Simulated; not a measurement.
How the TO(Γ) frequency of rock-salt TiC moves with the method

No measured value is used here.

```json
[
 {"level (code)": "LDA", "value (cm⁻¹)": "[?]", "cell (Å³/atom)": "9.67"},
 {"level (code)": "PBE", "value (cm⁻¹)": "514", "cell (Å³/atom)": "10.17"},
 {"level (code)": "PBEsol", "value (cm⁻¹)": "542", "cell (Å³/atom)": "9.89"},
 {"level (code)": "r²SCAN", "value (cm⁻¹)": "510", "cell (Å³/atom)": "10.13"}
]
```

Question: Fill in the missing entries.

Answer: 
- LDA, value (cm⁻¹): 553

Each level is taken at its own relaxed cell. Cutoffs differ between the levels. The program's density-functional and Hartree–Fock values are scalar-relativistic unless marked +SOC, with PAW data made under PBE.
